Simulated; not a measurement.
# C4H4O2 (SMILES C=C1CC(=O)O1): PBE0/6-31G(d) (spherical functions)

What is the vertical singlet–triplet gap of C4H4O2 at PBE0/6-31G* (spherical functions)? 

The calculation is run with an electronic-structure code.

53 further runs of the same task are left out: 53 set aside as unsound or not needed. Runs told in other sessions of the task aren't counted.

## Step 1: The molecule

C4H4O2 has 10 atoms, charge 0, and is taken as a singlet. SMILES: `C=C1CC(=O)O1`. The shape is that of a PBE0-D4/def2-TZVP optimisation.

Bond lengths: C1–C2 1.315 Å, C2–C3 1.499 Å, C3–C4 1.519 Å, C4–O5 1.179 Å, C2–O6 1.400 Å, C4–O6 1.385 Å, C1–H7 1.081 Å, C1–H8 1.082 Å, C3–H9 1.090 Å, C3–H10 1.090 Å. Some angles: C1–C2–C3 140.0°, C1–C2–O6 126.9°, C3–C2–O6 93.1°, C2–C3–C4 82.7°, C3–C4–O5 139.6°, C3–C4–O6 92.8°, O5–C4–O6 127.6°, C2–O6–C4 91.4°, C2–C1–H7 119.9°, C2–C1–H8 121.0°.

## Step 2: The energy at PBE0/6-31G(d) (spherical functions)

The input, job.yaml:

```yaml
crystal:
  periodic: [false, false, false]
  atoms:
    - {symbol: C, position_ang: [-0.423440, -1.698760, 0.331040]}
    - {symbol: C, position_ang: [-0.251690, -0.429010, 0.037440]}
    - {symbol: C, position_ang: [0.810580, 0.627660, 0.086270]}
    - {symbol: C, position_ang: [-0.293510, 1.489720, -0.502350]}
    - {symbol: O, position_ang: [-0.471460, 2.597690, -0.863070]}
    - {symbol: O, position_ang: [-1.202150, 0.444380, -0.505290]}
    - {symbol: H, position_ang: [0.393710, -2.270090, 0.748410]}
    - {symbol: H, position_ang: [-1.373830, -2.186920, 0.161940]}
    - {symbol: H, position_ang: [1.143130, 0.938730, 1.076680]}
    - {symbol: H, position_ang: [1.668670, 0.486610, -0.571060]}
basis:
  gaussian:
    orbitals: 6-31G_st_-spherical.json
hamiltonian:
  xc: {name: PBE0}
accuracy: high
output: {orbitals: {seedname: orbitals}}
```

The basis set 6-31G* is read from a file made from the Basis Set Exchange's data (not shown).

Started as:

```
$ dft run job.yaml --threads 1 --pin off --max-ram 3480MiB --events-out events.jsonl --progress --plain --runs-dir runs
```

Log:

```text
Warning: RAYON_NUM_THREADS=1 ignored (pool sized by the plan → 1); use --threads N
Functional definition: PBE0
  name "PBE0"
  parameter a = 0.25
  parameter kappa = 0.804
  parameter beta = 0.06672455060314922
  exchange = (1 - a)*pbe_x(kappa = kappa, mu = beta*pi^2/3) + a*exact_x
  correlation = pbe_c(beta = beta)
2202 factors; integrals over basis functions are off by at most 8.8e-9 eV
mean field evaluation 1: about -8290.6044 eV, gradient 5.4e1 eV
mean field evaluation 2: about -8285.1515 eV, gradient 7.8e1 eV
mean field evaluation 4: about -8296.2591 eV, gradient 3.9e0 eV
mean field evaluation 8: about -8296.6227 eV, gradient 1.1e0 eV
mean field evaluation 16: about -8296.6258 eV, gradient 4.6e-4 eV
mean field -8296.62580995 eV, -304.8953748605 hartree, gradient 6.2e-8 eV, S^2 0.000000; 0 other end points of the search recorded, 0 dependent functions left out
reference -8296.62581150 eV, -304.8953749176 hartree; 22, 22 occupied and 70, 70 virtual orbitals, 2202 factors
Total energy: -8296.62581150 eV, -304.8953749176 hartree
```

It took 9 s on 1 thread of Arm Neoverse V1, shared host; peak memory 0.32 GiB.

## Step 3: The triplet, same level

The input, run.yaml:

```yaml
crystal:
  periodic: [false, false, false]
  atoms:
    - symbol: C
      position_ang: [-0.423440, -1.698760, 0.331040]
    - symbol: C
      position_ang: [-0.251690, -0.429010, 0.037440]
    - symbol: C
      position_ang: [0.810580, 0.627660, 0.086270]
    - symbol: C
      position_ang: [-0.293510, 1.489720, -0.502350]
    - symbol: O
      position_ang: [-0.471460, 2.597690, -0.863070]
    - symbol: O
      position_ang: [-1.202150, 0.444380, -0.505290]
    - symbol: H
      position_ang: [0.393710, -2.270090, 0.748410]
    - symbol: H
      position_ang: [-1.373830, -2.186920, 0.161940]
    - symbol: H
      position_ang: [1.143130, 0.938730, 1.076680]
    - symbol: H
      position_ang: [1.668670, 0.486610, -0.571060]
basis:
  gaussian:
    orbitals: 6-31G_st_-spherical.json
magnetization:
  spin_polarized: true
  initial_magnetization: 2
hamiltonian:
  xc: pbe0
accuracy: high
output: {orbitals: {seedname: orbitals}}
```

The basis set 6-31G* is read from a file made from the Basis Set Exchange's data (not shown).

Started as:

```
$ dft run run.yaml --threads 1 --pin off --max-ram 3480MiB --events-out events.jsonl --progress --plain --runs-dir runs
```

Log:

```text
Warning: RAYON_NUM_THREADS=1 ignored (pool sized by the plan → 1); use --threads N
[... 7 set-up lines as earlier in the session ...]
2201 factors; integrals over basis functions are off by at most 8.8e-9 eV
mean field evaluation 1: about -8285.8271 eV, gradient 3.5e1 eV
mean field evaluation 2: about -8259.6830 eV, gradient 7.8e1 eV
mean field evaluation 4: about -8291.0327 eV, gradient 1.1e1 eV
mean field evaluation 8: about -8291.7931 eV, gradient 7.4e-1 eV
mean field evaluation 16: about -8292.1511 eV, gradient 6.6e-3 eV
mean field evaluation 32: about -8292.1511 eV, gradient 2.3e-7 eV
mean field -8292.15110243 eV, -304.7309323924 hartree, gradient 7.4e-8 eV, S^2 2.007996; 0 other end points of the search recorded, 0 dependent functions left out
reference -8292.15110402 eV, -304.7309324507 hartree; 23, 21 occupied and 69, 71 virtual orbitals, 2201 factors
Total energy: -8292.15110402 eV, -304.7309324507 hartree
```

Wall time 19 s (1 thread of Arm Neoverse V1, shared host); peak memory 0.46 GiB.

## Step 4: What came out

At PBE0/6-31G* (spherical functions):

| quantity | value |
| --- | --- |
| singlet: total energy | -304.89537 Eh |
| singlet: HOMO energy | -7.33 eV |
| singlet: LUMO energy | 0.13 eV |
| singlet: HOMO–LUMO gap | 7.45 eV |
| triplet: total energy | -304.73093 Eh |
| triplet: HOMO energy (highest over α and β) | -2.91 eV |
| triplet: ⟨S²⟩ | 2.008 |
| vertical energy of the triplet above the singlet | 4.475 eV |

What this shows: At this shape the triplet lies 4.47 eV (432 kJ/mol) above the singlet.
